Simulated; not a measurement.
Basis-set extrapolation for C2H3F2 (`[CH2]C(F)F`) radical (PBE0-D4/def2-TZVP geometry, frozen core). Multiplicity 2, UHF reference.

|  | def2-TZVPP | def2-QZVPP |
| --- | --- | --- |
| HF | -276.432121 | -276.444260 |
| MP2 correlation | -0.801566 | -0.870949 |
| CCSD(T) correlation | -0.851286 | not run |

Energies in hartree. Use E(X) = E(∞) + A·exp(−7.88·√X) for Hartree–Fock and E(X) = E(∞) + B·X^(−2.97) for correlation, with X = 3 and 4, and add CCSD(T) minus MP2 of the smaller set to the MP2 limit.

Q: What is the CCSD(T) energy at the basis-set limit?

A: HF limit: -276.444260 + (-0.012139) × 0.13774 = -276.44593. MP2 limit: -0.870949 + (-0.069383) × 0.74074 = -0.92234. Higher-order term: -0.851286 − (-0.801566) = -0.04972. Total: -277.41799 hartree, 3.66 eV below CCSD(T)/def2-TZVPP.

Wall times of runs on this molecule (7 atoms): PBE0-D4/def2-TZVPP single point, 2.5 s; PBE0-D4/def2-TZVP vibrational analysis, 71 s. They ran on 2 threads of AMD EPYC 7R13. The hosts were shared with other jobs. The program was a development build.
